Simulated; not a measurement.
Chalcopyrite CuGaS2, treated with r²SCAN-D4 (plane waves, PAW).

Excerpt of the program's output:

```
Relaxation: its limit of steps is 80 (relax.max_steps)
Crystal: 8 atoms, lattice volume = 140.939 Å³
Basis set: ecut = 560 eV, 4251 PW (Γ), exchange–correlation on 150×150×150 points (27 copies of the dense FFT grid, shifted against one another)
Bands: 53, of which v1, the nominal top of the filled ones, is band 44 counted from 1 (43 counted from 0)
Symmetry: 8 space group operations
Space group: I-42d (ITA 122), of the structure as read, at distance tolerance 5.2e-5 Å
k-points: 102 of 1000 (time reversal used)
Functional: x = r2scan, c = r2scan; τ floored in thin density (d = 2e-4 eV/Å³)
SCF iter   1: F=—  HF=-24473.066561 eV  |F-HF|=—  |Δ(HF+E_count)|=         —  Δρ=2.28e-2  dr2=4.57e-1  dr2_τ=3.42e-2
SCF iter   2: F=—  HF=-24473.124161 eV  |F-HF|=—  |Δ(HF+E_count)|=   5.76e-2  Δρ=1.63e-2  dr2=2.14e-1  dr2_τ=3.41e-3
  ...
SCF 1 converged in 9 iterations: F = -24473.055253 eV  dr2 = 1.22e-8
Crystal: 8 atoms, lattice volume = 140.939 Å³
Initial density: handed on by an earlier stage of this run
SCF 2 converged in 5 iterations: F = -24473.056464 eV  dr2 = 2.28e-7
Crystal: 8 atoms, lattice volume = 140.939 Å³
SCF 3 converged in 6 iterations: F = -24473.056782 eV  dr2 = 6.96e-9
Crystal: 8 atoms, lattice volume = 140.939 Å³
SCF iter   6: F=—  HF=-24473.056782 eV  |F-HF|=—  |Δ(HF+E_count)|=  6.18e-11  Δρ=1.23e-7  dr2=2.50e-11  dr2_τ=3.80e-13
SCF iter   7: F=-24473.056782 eV  HF=-24473.056782 eV  |F-HF|=3.64e-12  |Δ(HF+E_count)|=  2.18e-11  Δρ=3.12e-8  dr2=1.57e-12  dr2_τ=3.01e-14
SCF 4 converged in 7 iterations: F = -24473.056782 eV  dr2 = 1.57e-12
SCF converged after 7 iterations
Free energy (F): -24473.056782 eV
Internal energy: -24473.056782 eV  (E = F + TS)
E sigma→0 (E₀):  -24473.056782 eV
Fermi energy:    9.694067 eV
--- Forces (eV/Å), atoms counted from 1 ---
  atom   1  Ga     0.00000000     0.00000000     0.00000000
  atom   2  Ga     0.00000000    -0.00000000     0.00000000
  atom   3  Cu     0.00000000     0.00000000    -0.00000000
  atom   4  Cu     0.00000000    -0.00000000     0.00000000
  atom   5  S      0.00042039     0.00000000    -0.00000000
  atom   6  S      0.00000000    -0.00042039    -0.00000000
  atom   7  S     -0.00042039     0.00000000     0.00000000
  atom   8  S      0.00000000     0.00042039     0.00000000
--- Stress (GPa, compression-positive) ---
        3.996778      -0.000000      -0.000000
       -0.000000       3.996778      -0.000000
       -0.000000      -0.000000       4.014244
  P = ⅓ Tr σ = 4.0026 GPa (40.026 kbar)
```

**Question.** Write an input file that could have produced this run (the log leaves some choices open).

**Answer.** Several could match; the one computed here: 
Input:
```yaml
crystal:
  lattice:
    - [-2.6120134979, 2.6120134979, 5.1644157368]
    - [2.6120134979, -2.6120134979, 5.1644157368]
    - [2.6120134979, 2.6120134979, -5.1644157368]
  atoms:
    - { symbol: Ga, position: [0.5, 0.5, 0.0] }
    - { symbol: Ga, position: [0.25, 0.75, 0.5] }
    - { symbol: Cu, position: [0.0, 0.0, 0.0] }
    - { symbol: Cu, position: [0.75, 0.25, 0.5] }
    - { symbol: S, position: [0.875, 0.8754420871, 0.5004420871] }
    - { symbol: S, position: [0.1245579129, 0.625, -0.0004420871] }
    - { symbol: S, position: [0.375, 0.3745579129, 0.4995579129] }
    - { symbol: S, position: [0.6254420871, 0.125, 1.0004420871] }
basis:
  ecutwfc: 560
  ecutrho_ratio: 4
  xc_grid: 3
kpoints:
  mp_grid: { grid: [10, 10, 10] }
hamiltonian:
  xc: r2scan
  dispersion: d4
  pseudopotentials: { kind: paw }
scf:
  occupations: { method: fermi_dirac, width: 0.01 }
output:
  forces: true
  stress: true
  eigenvalues: true
relax:
  f_tol: 0.004
  escape_saddle: false
  max_steps: 80
  cell: { stress_tol: 0.02, fix: [volume] }
```

The cell is one volume of an energy–volume scan, off the minimum.

The PAW data were made under PBE.

Computing time: around 7 core-minutes (rough).

The program is an electronic-structure code.
